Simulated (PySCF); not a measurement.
These are calculated values, ωB97X-D3(BJ)/ma-def2-TZVP in PySCF (grid level 2) at geometries from PBE0-D3(BJ)/def2-SVP. Zero-point energies come from unscaled PBE0-D3(BJ)/def2-SVP harmonic frequencies.

Task: Rank by ionisation energy (adiabatic, 0 K with zero-point energy, eV), lowest first.
A. `CN1CC1` (C3H7N)
B. methylenimine, `C=N` (CH3N)
C. `CC1C=CC=C1` (C6H8)
D. 1,2-dimethylhydrazine, `CNNC` (C2H8N2)
E. dichlorosilane, `Cl[SiH2]Cl` (Cl2H2Si)
F. `FC[C@@H]1CO1` (C3H5FO)

Result: D (7.08), C (8.20), A (8.54), B (9.88), F (10.43), E (11.45).

Others at the same level:
```tsv
molecule	ionisation energy (adiabatic, 0 K with zero-point energy, eV)
1,2,3-triazine, c1cnnnc1 (C3H3N3)	9.22
methylenecyclopropane, C=C1CC1 (C4H6)	9.27
ethyl fluoride, CCF (C2H5F)	11.53
C#CC(F)(F)F (C3HF3)	11.72
carbon monoxide, [C-]#[O+] (CO)	14.29
```

Run times: 11 timed runs behind this (inputs of 2 to 14 atoms) took 15 s to 18 min of wall time each (median 6 min), on one thread of various Arm Neoverse and Intel Xeon processors. The hosts were shared with other jobs.
